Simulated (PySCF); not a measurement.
# One shape, several levels: C2H6S2 (dimethyl disulfide)

Aim: a comparison of 5 runs (HF/3-21G, r2SCAN/3-21G, B3LYP/6-31G*, TPSSh/def2-SVPD) of C2H6S2 (dimethyl disulfide). The job is set up through a Python script.

The calculation is run with PySCF 2.14.0.

## (1) The structure to begin with

C2H6S2 has 10 atoms, charge 0, and is taken as a singlet. As SMILES, `CSSC`. The shape is that of a PBE0-D4/def2-TZVP optimisation. This is one conformer, not always the lowest.

Bond lengths: C1–S2 1.805 Å, S2–S3 2.027 Å, S3–C4 1.805 Å, C1–H5 1.090 Å, C1–H6 1.089 Å, C1–H7 1.093 Å, C4–H8 1.093 Å, C4–H9 1.090 Å, C4–H10 1.089 Å. Some angles: C1–S2–S3 103.4°, S2–S3–C4 103.4°, S2–C1–H5 111.3°, S2–C1–H6 110.5°, S2–C1–H7 106.2°, S3–C4–H8 106.2°, S3–C4–H9 111.3°, S3–C4–H10 110.6°, H5–C1–H6 110.3°, H5–C1–H7 109.0°.

## (2) Energy and forces at HF/3-21G (run 1)

Contents of job.py:

```python
# CSSC
import pyscf.grad
from pyscf import gto

system = gto.M(
    atom='''
C     -1.051300     1.501800    -0.317200
S      0.740400     1.356700    -0.153900
S      0.967800    -0.119700     1.216900
C      0.915200    -1.624600     0.221900
H     -1.485400     0.595200    -0.738400
H     -1.506100     1.726500     0.646700
H     -1.228700     2.332500    -1.004300
H      1.095800    -2.452600     0.911400
H     -0.061400    -1.758100    -0.243200
H      1.696600    -1.608900    -0.536800
''',
    max_memory=1860,
    charge=0,
    verbose=4,
    basis='3-21g',
)

mf = system.RHF()
mf.conv_tol = 1e-10
mf.kernel()
if not mf.converged:
    mf = mf.newton().run(mf.mo_coeff, mf.mo_occ)

etot = mf.e_tot
print('E = %.10f Eh' % etot)
grad = mf.Gradients().kernel()
mf.analyze()
```

Command:

```console
OMP_NUM_THREADS=1 python job.py
```

The log of the run:

```text
PySCF version 2.14.0

[... 86 lines left out ...]
MO #1   energy= -91.3276484313064  occ= 2
[... 10 lines left out ...]
MO #12  energy= -6.5991244728363   occ= 2
[... 10 lines left out ...]
MO #23  energy= -0.433885135186277 occ= 2
[... 10 lines left out ...]
MO #34  energy= 0.356657069825155  occ= 0
[... 10 lines left out ...]
MO #45  energy= 1.00757466162158   occ= 0
[... 10 lines left out ...]
MO #56  energy= 2.04851955906644   occ= 0
[... 69 lines left out ...]
Dipole moment(X, Y, Z, Debye): -1.94166, -1.43155, -1.21947
```

It took 4.8 s on 1 thread of Intel Xeon at 2.50GHz (Skylake/Cascade Lake), shared host; peak memory 0.13 GiB.

## (3) Energy and gradient at r2SCAN/3-21G (run 2)

Contents of job.py:

```python
# CSSC
from pyscf import gto, dft

system = gto.M(
    atom='''
C       -1.051300       1.501800      -0.317200
S        0.740400       1.356700      -0.153900
S        0.967800      -0.119700       1.216900
C        0.915200      -1.624600       0.221900
H       -1.485400       0.595200      -0.738400
H       -1.506100       1.726500       0.646700
H       -1.228700       2.332500      -1.004300
H        1.095800      -2.452600       0.911400
H       -0.061400      -1.758100      -0.243200
H        1.696600      -1.608900      -0.536800
''',
    max_memory=1860,
    spin=0,
    charge=0,
    basis='3-21g',
    verbose=4,
)

mf = dft.RKS(system)
mf.xc = 'r2scan'
mf.grids.level = 5
mf.conv_tol = 1e-10
mf.kernel()
if not mf.converged:
    mf = mf.newton().run(mf.mo_coeff, mf.mo_occ)

e_tot = mf.e_tot
print('E = %.10f Eh' % e_tot)
grad = mf.nuc_grad_method().kernel()
dip = mf.dip_moment()
pop, q = mf.mulliken_pop()
```

Command:

```console
OMP_NUM_THREADS=1 python job.py
```

The log of the run:

```text
PySCF version 2.14.0

[... 77 lines left out ...]
converged SCF energy = -871.645259590105
[... 13 lines left out ...]
Dipole moment(X, Y, Z, Debye): -1.87788, -1.38457, -1.17948
[... 67 lines left out ...]
charge of    9H =      0.27264
```

It took 34 s on 1 thread of Intel Xeon at 2.50GHz (Skylake/Cascade Lake), shared host; peak memory 0.58 GiB.

Runs 3 to 4 aren't shown in full; the table further down has their settings and results.

## (4) Energy and gradient at TPSSh/def2-SVPD (run 5)

Contents of start.xyz:

```xyz
10

C     -1.051300     1.501800    -0.317200
S      0.740400     1.356700    -0.153900
S      0.967800    -0.119700     1.216900
C      0.915200    -1.624600     0.221900
H     -1.485400     0.595200    -0.738400
H     -1.506100     1.726500     0.646700
H     -1.228700     2.332500    -1.004300
H      1.095800    -2.452600     0.911400
H     -0.061400    -1.758100    -0.243200
H      1.696600    -1.608900    -0.536800
```

Contents of calc.py:

```python
# CSSC
from pyscf import gto, dft

mol = gto.Mole()
mol.atom = 'start.xyz'
mol.max_memory = 1860
mol.charge = 0
mol.verbose = 3
mol.basis = 'def2-svpd'
mol.build()

mf = dft.RKS(mol)
mf.xc = 'tpssh'
mf.conv_tol = 1e-10
mf.grids.level = 5
mf.kernel()
if not mf.converged:
    mf = mf.newton().run(mf.mo_coeff, mf.mo_occ)

etot = mf.e_tot
print('E(%s) = %.9f' % ('TPSSH', etot))
grad = mf.nuc_grad_method().kernel()
mf.analyze()
```

Command:

```console
OMP_NUM_THREADS=1 python calc.py
```

The log of the run:

```text
converged SCF energy = -875.959465012008
[... 31 lines left out ...]
MO #22  energy= -0.350455407087449 occ= 2
[... 23 lines left out ...]
MO #46  energy= 0.208090838721307  occ= 0
[... 23 lines left out ...]
MO #70  energy= 0.413391534202153  occ= 0
[... 23 lines left out ...]
MO #94  energy= 0.874641759176602  occ= 0
[... 23 lines left out ...]
MO #118 energy= 1.66064392521721   occ= 0
[... 23 lines left out ...]
MO #142 energy= 3.09595817744539   occ= 0
[... 11 lines left out ...]
Dipole moment(X, Y, Z, Debye): -1.55585, -1.14718, -0.97717
```

It took 2.7 min on 1 thread of Intel Xeon at 2.50GHz (Skylake/Cascade Lake), shared host; peak memory 1.6 GiB.

## (5) The series

```csv
run,level,integration grid,Cartesian functions,energy (Eh),dipole moment (D),HOMO energy (eV),LUMO energy (eV),wall time
1,HF/3-21G,–,no,-869.887670,2.70,-9.73,3.58,4.8 s
2,r2SCAN/3-21G,5,no,-871.645260,2.61,-5.89,-0.96,34 s
3,B3LYP/6-31G* (spherical functions),5,no,-876.198507,2.24,-6.40,-0.22,50 s
4,B3LYP/6-31G* (Cartesian functions),5,yes,-876.205745,2.24,-6.40,-0.22,58 s
5,TPSSh/def2-SVPD,5,no,-875.959465,2.17,-6.17,-0.76,2.7 min
```

## (6) Results

| quantity | value |
| --- | --- |
| run 5: total energy | -875.95947 Eh |
| run 5: dipole moment | 2.17 D |
| run 5: HOMO energy | -6.17 eV |
| run 5: LUMO energy | -0.76 eV |
| run 5: HOMO–LUMO gap | 5.41 eV |
| run 5: largest force on an atom | 0.835 eV/Å |

**Reading.** The dipole moment (its size) runs from 2.17 D (TPSSh/def2-SVPD) to 2.70 D (HF/3-21G). The two ends differ in method and basis. The HOMO–LUMO gap runs from 4.93 eV (r2SCAN/3-21G) to 13.31 eV (HF/3-21G). Exact exchange widens orbital gaps. Totals of different functionals can't be ranked against each other. All runs together took 5.2 min, the longest 2.7 min.
